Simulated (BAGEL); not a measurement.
# CH4OSi (SMILES CO[SiH]): PBE0/aug-cc-pVDZ (density fitting with qzvpp-jkfit)

Aim: the energy change on altering one bond length of CH4OSi at PBE0/aug-cc-pVDZ (density fitting with qzvpp-jkfit), from 2 runs. 

Program for the calculation: BAGEL 1.2.2.

1 further run of the same task is left out (set aside as unsound or not needed).

## (1) The structure to begin with

The species is CH4OSi (7 atoms), meant as a singlet with charge 0. As SMILES, `CO[SiH]`. Geometry: relaxed at PBE0-D4/def2-TZVP. This is one conformer, not always the lowest.

Bond lengths: C1–O2 1.410 Å, O2–Si3 1.639 Å, C1–H4 1.092 Å, C1–H5 1.095 Å, C1–H6 1.092 Å, Si3–H7 1.552 Å. Angles: C1–O2–Si3 130.6°, O2–C1–H4 109.2°, O2–C1–H5 110.9°, O2–C1–H6 109.2°, O2–Si3–H7 97.1°, H4–C1–H5 109.5°, H4–C1–H6 108.5°, H5–C1–H6 109.5°.

## (2) The energy at PBE0/aug-cc-pVDZ (density fitting with qzvpp-jkfit)

File calc.json:

```json
{ "bagel" : [

{
  "title" : "molecule",
  "basis" : "aug-cc-pvdz.json",
  "df_basis" : "qzvpp-jkfit",
  "angstrom" : true,
  "geometry" : [
    { "atom" : "C", "xyz" : [      -0.512400,       0.485500,      -0.338500 ] },
    { "atom" : "O", "xyz" : [      -0.443200,      -0.446500,       0.717600 ] },
    { "atom" : "Si", "xyz" : [       0.796900,      -1.387300,       1.229900 ] },
    { "atom" : "H", "xyz" : [      -1.296400,       0.180800,      -1.035500 ] },
    { "atom" : "H", "xyz" : [       0.443800,       0.547500,      -0.868700 ] },
    { "atom" : "H", "xyz" : [      -0.769300,       1.467500,       0.065400 ] },
    { "atom" : "H", "xyz" : [       1.841700,      -0.915600,       0.184100 ] }
  ]
},

{ "title" : "ks", "xc_func" : "pbe0" },

{ "title" : "print", "file" : "orbitals.molden", "orbitals" : true }

]}
```

The basis set aug-cc-pVDZ is read from a file made from the Basis Set Exchange's data (not shown).

Command:

```console
BAGEL_NUM_THREADS=1 BAGEL calc.json > calc.out
```

The program printed:

```text
* using 1 threads per process

  ===============================================================
  ===============================================================

  *** Geometry ***

  { "atom" : "C", "xyz" : [     -0.968296,      0.917462,     -0.639672 ] },
  { "atom" : "O", "xyz" : [     -0.837527,     -0.843763,      1.356067 ] },
  { "atom" : "Si", "xyz" : [      1.505923,     -2.621617,      2.324174 ] },
  { "atom" : "H", "xyz" : [     -2.449841,      0.341662,     -1.956811 ] },
  { "atom" : "H", "xyz" : [      0.838660,      1.034625,     -1.641605 ] },
  { "atom" : "H", "xyz" : [     -1.453766,      2.773173,      0.123588 ] },
  { "atom" : "H", "xyz" : [      3.480309,     -1.730233,      0.347899 ] },

  Number of auxiliary basis functions:      352

  Since a DF basis is specified, we compute 2- and 3-index integrals:
    o Being stored without compression. Storage requirement is 0.033 GB

  Number of basis functions:      109
  Number of electrons      :       32

    * METHOD: MOLECULE                             0.12

  *** Kohn-Sham DFT ***

    * Removing 11318 points whose weight is below 1.00e-10
    * Grid points: 93024

  === Nuclear Repulsion ===
   101.0699044784

       - DIIS with orbital gradients will be used.

  === KS iteration (pbe0 / aug-cc-pvdz.json) ===
      0       -380.11982268          0.10657958           0.27
      1       -369.87930921          0.15051887           0.27
      2       -380.65524550          0.09741268           0.27
      3       -389.72140942          0.12364408           0.27
      4       -404.36409303          0.03669225           0.27
      5       -404.43226033          0.03384037           0.27
      6       -404.30179454          0.03813764           0.27
      7       -404.67852573          0.02401490           0.27
      8       -404.87759865          0.01067780           0.27
      9       -404.93258562          0.00610883           0.27
     10       -404.95384695          0.00083552           0.27
     11       -404.95426100          0.00013609           0.27
     12       -404.95426871          0.00001282           0.27
     13       -404.95426882          0.00000361           0.28
     14       -404.95426882          0.00000045           0.27
     15       -404.95426882          0.00000018           0.27
     16       -404.95426882          0.00000003           0.27
     17       -404.95426882          0.00000001           0.27
     18       -404.95426882          0.00000001           0.27
     19       -404.95426882          0.00000000           0.27
    * SCF iteration converged.

    * Permanent dipole moment:
           (    0.017289,    -0.440368,     0.506166) a.u.

    * METHOD: KS                                   5.89

    * METHOD: PRINT                                0.02

  ===============================================================
```

Run time: 6.3 s. Hardware: 1 thread of Arm Neoverse V2, shared host; peak memory 0.46 GiB.

## (3) The distorted shape

File input.json:

```json
{ "bagel": [

{
  "title": "molecule",
  "basis": "aug-cc-pvdz.json",
  "df_basis": "qzvpp-jkfit",
  "angstrom": true,
  "geometry": [
    { "atom": "C", "xyz": [      -0.990525,       0.454498,      -0.073386 ] },
    { "atom": "O", "xyz": [      -0.921325,      -0.477502,       0.982714 ] },
    { "atom": "Si", "xyz": [       0.318775,      -1.418302,       1.495014 ] },
    { "atom": "H", "xyz": [      -1.774525,       0.149798,      -0.770386 ] },
    { "atom": "H", "xyz": [       0.443800,       0.547500,      -0.868700 ] },
    { "atom": "H", "xyz": [      -1.247425,       1.436498,       0.330514 ] },
    { "atom": "H", "xyz": [       1.363575,      -0.946602,       0.449214 ] }
  ]
},

{ "title": "ks", "xc_func": "pbe0" },

{ "title": "print", "file": "orbitals.molden", "orbitals": true }

]}
```

The basis set aug-cc-pVDZ is read from a file made from the Basis Set Exchange's data (not shown).

Command:

```console
BAGEL_NUM_THREADS=1 BAGEL input.json > input.out
```

The program printed:

```text
* using 1 threads per process

  ===============================================================
  ===============================================================

  *** Geometry ***

  { "atom" : "C", "xyz" : [     -1.871821,      0.858877,     -0.138679 ] },
  { "atom" : "O", "xyz" : [     -1.741052,     -0.902348,      1.857060 ] },
  { "atom" : "Si", "xyz" : [      0.602397,     -2.680202,      2.825167 ] },
  { "atom" : "H", "xyz" : [     -3.353366,      0.283077,     -1.455819 ] },
  { "atom" : "H", "xyz" : [      0.838660,      1.034625,     -1.641605 ] },
  { "atom" : "H", "xyz" : [     -2.357292,      2.714588,      0.624581 ] },
  { "atom" : "H", "xyz" : [      2.576783,     -1.788819,      0.848891 ] },

  Number of auxiliary basis functions:      352

  Since a DF basis is specified, we compute 2- and 3-index integrals:
    o Being stored without compression. Storage requirement is 0.033 GB

  Number of basis functions:      109
  Number of electrons      :       32

    * METHOD: MOLECULE                             0.12

  *** Kohn-Sham DFT ***

    * Removing 10695 points whose weight is below 1.00e-10
    * Grid points: 93647

  === Nuclear Repulsion ===
    99.4586305544

       - DIIS with orbital gradients will be used.

  === KS iteration (pbe0 / aug-cc-pvdz.json) ===
      0       -380.27752675          0.10085445           0.28
      1       -371.03614699          0.14239256           0.28
      2       -381.05889339          0.09724128           0.27
      3       -391.93822675          0.11922896           0.27
      4       -404.35182485          0.03418199           0.28
      5       -403.90757301          0.04153160           0.28
      6       -403.99479567          0.04081001           0.27
      7       -402.30914845          0.07422363           0.27
      8       -404.65198602          0.02286097           0.27
      9       -404.87259760          0.00420225           0.27
     10       -404.88011076          0.00219294           0.28
     11       -404.88282604          0.00044866           0.27
     12       -404.88293182          0.00011735           0.27
     13       -404.88293809          0.00003748           0.28
     14       -404.88293882          0.00001833           0.27
     15       -404.88293901          0.00000289           0.28
     16       -404.88293901          0.00000061           0.28
     17       -404.88293901          0.00000038           0.28
     18       -404.88293901          0.00000021           0.27
     19       -404.88293901          0.00000003           0.27
     20       -404.88293901          0.00000001           0.27
    * SCF iteration converged.

    * Permanent dipole moment:
           (    0.123576,    -0.331872,     0.328041) a.u.

    * METHOD: KS                                   6.22

    * METHOD: PRINT                                0.02

  ===============================================================
```

Wall time 6.6 s (1 thread of Arm Neoverse V2, shared host); peak memory 0.46 GiB.

## (4) Summary of results

Level: PBE0/aug-cc-pVDZ (density fitting with qzvpp-jkfit).

| quantity | value |
| --- | --- |
| first shape: total energy | -404.95427 Eh |
| first shape: dipole moment | 1.71 D |
| first shape: HOMO energy | -6.56 eV |
| first shape: LUMO energy | -2.05 eV |
| first shape: HOMO–LUMO gap | 4.51 eV |
| distorted shape: total energy | -404.88294 Eh |
| distorted shape: dipole moment | 1.23 D |
| distorted shape: HOMO energy | -6.62 eV |
| distorted shape: LUMO energy | -2.15 eV |
| distorted shape: HOMO–LUMO gap | 4.48 eV |
| energy change with the C1–H5 bond stretched from 1.095 to 1.643 Å | 1.941 eV |

With the C1–H5 bond stretched from 1.095 to 1.643 Å the energy rises by 1.94 eV (45 kcal/mol). The first shape isn't relaxed at this level, so the change isn't measured from a minimum.
